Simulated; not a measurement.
Input (CCSD(T)/cc-pV(T+d)Z):
A basis named .json is the Basis Set Exchange file of that set.

Input:
```yaml
crystal:
  periodic: [false, false, false]
  atoms:
    - {symbol: O, position_ang: [-1.26170112, 0.44861239, -0.01279754]}
    - {symbol: S, position_ang: [-0.01151049, -0.41288437, -0.00531408]}
    - {symbol: O, position_ang: [1.28472211, 0.37715635, 0.02342570]}
basis:
  gaussian:
    orbitals: cc-pV_T+d_Z.json
total_charge: -1
magnetization: {spin_polarized: true, initial_magnetization: 1}
correlation: {method: ccsd_t, electrons: outside_noble_gas}
```

Output:

```
Functional definition: HF
integrals: 0.17 GiB planned
616 factors; integrals over basis functions are off by at most 4.2e-4 eV
mean field: 0.23 GiB planned
mean field evaluation 1: about -14890.9330 eV, gradient 2.4e1 eV
mean field evaluation 2: about -14890.9544 eV, gradient 2.4e1 eV
mean field evaluation 4: about -14893.3168 eV, gradient 3.3e0 eV
mean field evaluation 8: about -14893.3821 eV, gradient 1.5e-1 eV
mean field evaluation 16: about -14892.6786 eV, gradient 1.3e1 eV
mean field evaluation 32: about -14889.5679 eV, gradient 1.1e-2 eV
mean field -14893.38258772 eV, -547.3217150014 hartree, gradient 1.9e-6 eV, S^2 0.779476; 0 other end points of the search recorded, 0 dependent functions left out
7 core orbitals not correlated
reference -14893.38258772 eV, -547.3217150014 hartree; 10, 9 occupied and 82, 83 virtual orbitals, 616 factors
second order -17.70990767 eV of doubles, -0.00000000 eV of singles
coupled cluster: 0.51 GiB planned
cycle   1  -17.07986918 eV  change    6.3e-1 eV  update   1.3e-1
cycle   2  -17.64035811 eV  change   -5.6e-1 eV  update   4.3e-2
cycle   3  -17.78712847 eV  change   -1.5e-1 eV  update   2.3e-2
cycle   4  -17.77193841 eV  change    1.5e-2 eV  update   7.2e-3
cycle   5  -17.77065394 eV  change    1.3e-3 eV  update   3.4e-3
cycle   6  -17.77132512 eV  change   -6.7e-4 eV  update   9.4e-4
cycle   7  -17.77120563 eV  change    1.2e-4 eV  update   3.6e-4
cycle   8  -17.77133388 eV  change   -1.3e-4 eV  update   1.2e-4
cycle   9  -17.77134209 eV  change   -8.2e-6 eV  update   4.6e-5
cycle  10  -17.77131098 eV  change    3.1e-5 eV  update   1.9e-5
cycle  11  -17.77132788 eV  change   -1.7e-5 eV  update   7.4e-6
perturbative correction -0.83280386 eV, -0.0306049773 hartree
Total energy: -14911.98671946 eV, -548.0054042326 hartree
```
